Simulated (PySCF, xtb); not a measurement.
Bonds broken one at a time in the series NC-X. Gas-phase values, no solvent. Strings in code marks are SMILES.

Quantity: homolytic bond dissociation enthalpy at 298 K (no spin–orbit term), in kcal/mol. Enthalpy corrections at 298 K come from GFN2-xTB frequencies (xtb).

Level 1: PBE-D3(BJ)/def2-TZVP (PySCF)
Level 2: B3LYP/6-31G* // PBE-D3(BJ)/def2-TZVP (PySCF)
Level 3: PBE/6-31G* // PBE-D3(BJ)/def2-TZVP (PySCF)
Level 4: SVWN5/6-31G* // PBE-D3(BJ)/def2-TZVP (PySCF)

```json
[
 {"species": "C–O bond of `N#CO`, giving `[C]#N` and `[OH]`", "level 1": "125.0", "level 2": "120.3", "level 3": "126.2", "level 4": "150.6"},
 {"species": "C–C bond of `CC(C)C#N`, giving `C[CH]C` and `[C]#N`", "level 1": "118.1", "level 2": "117.5", "level 3": "118.1", "level 4": "136.0"},
 {"species": "C–C bond of `CCC#N`, giving `[CH2]C#N` and `[CH3]`", "level 1": "81.0", "level 2": "78.7", "level 3": "83.0", "level 4": "100.6"},
 {"species": "C–C bond of `CC(=O)C#N`, giving `C[C]=O` and `[C]#N`", "level 1": "106.6", "level 2": "106.6", "level 3": "108.0", "level 4": "124.5"},
 {"species": "C–C bond of `C=CC#N`, giving `[CH]=C` and `[C]#N`", "level 1": "133.2", "level 2": "133.3", "level 3": "134.3", "level 4": "152.0"},
 {"species": "C–Si bond of `N#C[SiH3]`, giving `[C]#N` and `[SiH3]`", "level 1": "118.2", "level 2": "119.0", "level 3": "116.3", "level 4": "129.7"},
 {"species": "C–C bond of `CC(=O)C#N`, giving `N#C[C]=O` and `[CH3]`", "level 1": "85.7", "level 2": "84.8", "level 3": "87.1", "level 4": "104.3"},
 {"species": "C–C bond of `CC(C)C#N`, giving `C[CH]C#N` and `[CH3]`", "level 1": "77.0", "level 2": "74.5", "level 3": "78.6", "level 4": "96.1"},
 {"species": "C–C bond of `C#CC#N`, giving `[C]#C` and `[C]#N`", "level 1": "159.0", "level 2": "158.0", "level 3": "159.4", "level 4": "178.4"},
 {"species": "B–C bond of `BC#N`, giving `[BH2]` and `[C]#N`", "level 1": "139.3", "level 2": "141.2", "level 3": "140.2", "level 4": "155.8"},
 {"species": "C–C bond of `CCC#N`, giving `[CH2]C` and `[C]#N`", "level 1": "121.3", "level 2": "120.8", "level 3": "121.8", "level 4": "140.0"},
 {"species": "C–C bond of `CC#N`, giving `[CH3]` and `[C]#N`", "level 1": "124.9", "level 2": "124.4", "level 3": "125.8", "level 4": "145.0"}
]
```
